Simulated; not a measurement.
Input file for the program: R-CCSD(T)/aug-cc-pV(D+d)Z on H2O (SMILES O). Files ending in .json are basis or fitting sets from the Basis Set Exchange.

Input:
```yaml
crystal:
  periodic: [false, false, false]
  atoms:
    - {symbol: O, position_ang: [0.25536175, -0.53033593, 0.32901628]}
    - {symbol: H, position_ang: [-0.44668994, -0.95934262, -0.17215458]}
    - {symbol: H, position_ang: [0.69917444, 0.06262352, -0.28711103]}
basis:
  gaussian:
    orbitals: aug-cc-pV_D+d_Z.json
magnetization: {spin_polarized: false}
correlation: {method: ccsd_t, electrons: outside_noble_gas}
scf: {lower_state_search: off}
```

The head of its log:

```
WARN dft: RAYON_NUM_THREADS=1 ignored (pool sized by the plan → 1); use --threads N
Functional definition: HF
these checks for a lower state are left out or cut short: stability, starts, cluster_reference, orbital_swaps, neighbouring_geometries, increment
integrals: 0.01 GiB planned
385 factors; integrals over basis functions are off by at most 7.8e-4 eV
mean field: 0.05 GiB planned
mean field evaluation 1: about -2067.3134 eV, gradient 3.3e1 eV
mean field evaluation 2: about -2067.3127 eV, gradient 3.3e1 eV
mean field evaluation 4: about -2069.1734 eV, gradient 1.5e0 eV
mean field evaluation 8: about -2069.1811 eV, gradient 5.8e-4 eV
mean field -2069.18113837 eV, -76.0410042939 hartree, gradient 2.1e-6 eV, S^2 0.000000; 0 other end points of the search recorded, 0 dependent functions left out
1 core orbitals not correlated
reference -2069.18113837 eV, -76.0410042939 hartree; 4, 4 occupied and 36, 36 virtual orbitals, 385 factors
```

### Question
What total energy does the run end on?

### Answer
-76.2738 hartree (reference determinant -76.0410, T1 diagnostic 0.012).
